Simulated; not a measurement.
Wurtzite ZnSe (metastable phase) was calculated with PBEsol (plane waves, PAW).

Run with plane-wave cutoff 520 eV, 12×12×6 k mesh (along the axes of the cell as run), Fermi–Dirac smearing 0.01 eV, scalar-relativistic PAW data made under PBE.

On both sides of the equilibrium volume: at 21.915 Å³/atom the pressure is 1.37 GPa and the direct gap at Γ 1.365 eV; at 22.809 Å³/atom they are -1.22 GPa and 1.205 eV. The fitted bulk modulus is 64.7 GPa.

Task: Work out the volume deformation potential of this gap and its pressure coefficient, in two ways.

Result: a_V = dE_g/d ln V = (1.205 − 1.365)/ln(22.809/21.915) = -4.00 eV. Since dP = −B d ln V, dE_g/dP = −a_V/B = 62 meV/GPa. Straight from the pressures: (1.365 − 1.205)/(1.37 − (-1.22)) = 62 meV/GPa. At this level and over this range the gap at Γ widens under pressure.

Spin–orbit coupling is not included.

The program is a code for electronic structure.
